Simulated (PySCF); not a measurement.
# SiH4S (sulfanylsilane) at 6 levels

We compute a comparison of 6 runs (M06-2X/STO-3G, wB97X-V/STO-3G, BCCD(T)/STO-3G, CCSDTQ/STO-3G, NEVPT2(2,2)/STO-3G, QCISD(T)/STO-3G) of SiH4S (sulfanylsilane). The job is set up through a Python script.

The calculation is run with PySCF 2.14.0.

6 further runs of the same task are left out: 6 set aside as unsound or not needed.

### Step 1. Starting point

SiH4S: 6 atoms, total charge 0, spin state singlet. As SMILES, `[SiH3]S`. The coordinates come from a PBE0-D4/def2-TZVP relaxation.

Bond lengths: Si1–S2 2.137 Å, Si1–H3 1.485 Å, Si1–H4 1.482 Å, Si1–H5 1.485 Å, S2–H6 1.344 Å. Angles: Si1–S2–H6 94.7°, S2–Si1–H3 111.6°, S2–Si1–H4 104.8°, S2–Si1–H5 111.6°, H3–Si1–H4 110.0°, H3–Si1–H5 108.8°, H4–Si1–H5 110.0°.

### Step 2. The energy at M06-2X/STO-3G (run 1)

start.xyz reads:

```xyz
6
H4SSi
Si    -0.169800    -0.263400    -0.436000
S      0.907300    -0.012600     1.392800
H     -1.629800    -0.074300    -0.241600
H      0.108600    -1.658300    -0.852500
H      0.299800     0.681200    -1.481100
H      0.526100     1.263300     1.572300
```

job.py reads:

```python
from pyscf import gto, dft

system = gto.Mole()
system.atom = 'start.xyz'
system.charge = 0
system.verbose = 3
system.spin = 0
system.basis = 'sto-3g'
system.max_memory = 1860
system.build()

mf = dft.RKS(system)
mf.xc = 'm06-2x'
mf.conv_tol = 1e-10
mf.grids.level = 5
mf.kernel()
if not mf.converged:
    mf = mf.newton().run(mf.mo_coeff, mf.mo_occ)

energy = mf.e_tot
print('Final energy', energy)
```

Command:

```
$ OMP_NUM_THREADS=1 python job.py
```

The program printed:

```text
converged SCF energy = -682.333732237506
Final energy -682.333732237506
```

Run time: 3.9 s. Hardware: 1 thread of Arm Neoverse V2, shared host; peak memory 0.21 GiB.

### Step 3. A single-point energy at wB97X-V/STO-3G (run 2)

input.py reads:

```python
from pyscf import gto, dft

mol = gto.M(
    atom='''
Si  -0.169800  -0.263400  -0.436000
S    0.907300  -0.012600   1.392800
H   -1.629800  -0.074300  -0.241600
H    0.108600  -1.658300  -0.852500
H    0.299800   0.681200  -1.481100
H    0.526100   1.263300   1.572300
''',
    charge=0,
    basis='sto-3g',
    spin=0,
    max_memory=1860,
    verbose=3,
)

ks = dft.RKS(mol, xc='wb97x-v')
ks.nlcgrids.level = 1
ks.grids.level = 5
ks.conv_tol = 1e-10
ks.kernel()
if not ks.converged:
    ks = ks.newton().run(ks.mo_coeff, ks.mo_occ)

energy = ks.e_tot
print('E(%s) = %.9f' % ('WB97X-V', energy))
```

Command:

```
$ OMP_NUM_THREADS=1 python input.py
```

The program printed:

```text
converged SCF energy = -682.225667497707
E(WB97X-V) = -682.225667498
```

Run time: 17 s. Hardware: 1 thread of Arm Neoverse V2, shared host; peak memory 0.21 GiB.

Runs 3 to 5 aren't shown in full; the table further down has their settings and results.

### Step 4. The energy at QCISD(T)/STO-3G (run 6)

input.py reads:

```python
from pyscf import gto, scf, cc

mol = gto.M(
    atom=[
    ('Si', (-0.169800, -0.263400, -0.436000)),
    ('S', (0.907300, -0.012600, 1.392800)),
    ('H', (-1.629800, -0.074300, -0.241600)),
    ('H', (0.108600, -1.658300, -0.852500)),
    ('H', (0.299800, 0.681200, -1.481100)),
    ('H', (0.526100, 1.263300, 1.572300)),
],
    charge=0,
    max_memory=1860,
    basis='sto-3g',
    verbose=4,
)

mf = scf.RHF(mol)
mf.conv_tol = 1e-10
mf.kernel()
if not mf.converged:
    mf = mf.newton().run(mf.mo_coeff, mf.mo_occ)

mycc = cc.QCISD(mf, frozen=10)
mycc.kernel()
e_t = mycc.qcisd_t()
energy = mycc.e_tot + e_t
print(f'total energy: {energy:.8f} hartree')
```

Command:

```
$ OMP_NUM_THREADS=1 python input.py
```

The program printed:

```text
PySCF version 2.14.0

[... 56 lines left out ...]
converged SCF energy = -681.110713513736
[... 11 lines left out ...]
Init t2, MP2 energy = -681.175471824204  E_corr(MP2) -0.0647583104678947
[... 10 lines left out ...]
QCISD converged
[... 2 lines left out ...]
total energy: -681.20533515 hartree
```

Run time: 0.6 s. Hardware: 1 thread of Arm Neoverse V2, shared host; peak memory 0.1 GiB.

### Step 5. The series

```tsv
run	level	nlc grid	integration grid	energy (Eh)	dipole moment (D) of the reference	HOMO energy (eV)	LUMO energy (eV)	wall time
1	M06-2X/STO-3G	–	5	-682.333732	1.08	-4.97	6.92	3.9 s
2	wB97X-V/STO-3G	1	5	-682.225667	1.15	-6.14	8.48	17 s
3	BCCD(T)/STO-3G	–	–	-681.205285	–	–	–	0.84 s
4	CCSDTQ/STO-3G	–	–	-681.205582	1.19	-7.12	10.84	9.6 s
5	NEVPT2(2,2)/STO-3G	–	–	-681.182606	1.19	-7.12	10.84	0.83 s
6	QCISD(T)/STO-3G	–	–	-681.205335	1.19	-7.12	10.84	0.6 s
```

### Step 6. What came out

| quantity | value |
| --- | --- |
| run 6: total energy | -681.20534 Eh |
| run 6: dipole moment (Hartree–Fock density) | 1.19 D |
| run 6: HOMO energy (Hartree–Fock orbitals) | -7.12 eV |
| run 6: LUMO energy (Hartree–Fock orbitals) | 10.84 eV |
| run 6: HOMO–LUMO gap (Hartree–Fock orbitals) | 17.96 eV |
| run 6: correlation energy (10 core orbitals frozen) | -94.6 mEh |
| run 6: (T) correction | -0.64 mEh |
| run 6: T1 diagnostic | 0.005 |

What this shows: Totals of different functionals can't be ranked against each other. In runs 1, 2, 3, 4, 5, 6 the basis is minimal, so the values are rough. All runs together took 33 s, the longest 17 s.
